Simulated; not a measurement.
A run for the program: R-revPBE/def2-TZVPPD on CH4O (SMILES CO). Files ending in .json are basis or fitting sets from the Basis Set Exchange.

Input:
```yaml
crystal:
  periodic: [false, false, false]
  atoms:
    - {symbol: C, position_ang: [0.07010140, 0.08514312, -0.29363521]}
    - {symbol: O, position_ang: [-0.82491142, -0.33684418, 0.73504302]}
    - {symbol: H, position_ang: [0.71436758, -0.73207132, -0.62933341]}
    - {symbol: H, position_ang: [0.69364046, 0.86771405, 0.13481247]}
    - {symbol: H, position_ang: [-0.47011255, 0.49826948, -1.14963247]}
    - {symbol: H, position_ang: [-1.39137244, -1.03840352, 0.39949525]}
basis:
  gaussian:
    orbitals: def2-TZVPPD.json
hamiltonian:
  xc: {name: revPBE}
scf: {lower_state_search: off}
```

The head of its log:

```
WARN dft: RAYON_NUM_THREADS=1 ignored (pool sized by the plan → 1); use --threads N
Functional definition: revPBE
these checks for a lower state are left out or cut short: stability, starts, cluster_reference, orbital_swaps, neighbouring_geometries, increment
integrals: 0.03 GiB planned
594 factors; their error is unknown
mean field: 0.38 GiB planned
mean field evaluation 1: about -3142.6754 eV, gradient 5.8e1 eV
mean field evaluation 2: about -3122.5659 eV, gradient 1.1e2 eV
```

### Question
Give the final energy of this run.

### Answer
-115.7385 hartree.
